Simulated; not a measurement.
**LO phonon frequency at L of rock-salt SrTe at several levels of theory**

No measured value is used here.

```
level (code)     value (cm⁻¹)  cell (Å³/atom)
---------------  ------------  --------------
LDA              [?]           34.74
PBE              143           37.91
r²SCAN           148           37.70
```

Some entries are withheld; supply them.


- LDA, value (cm⁻¹): 152

Each level is taken at its own relaxed cell. Cutoffs differ between the levels. The program's density-functional and Hartree–Fock values are scalar-relativistic unless marked +SOC, with PAW data made under PBE.
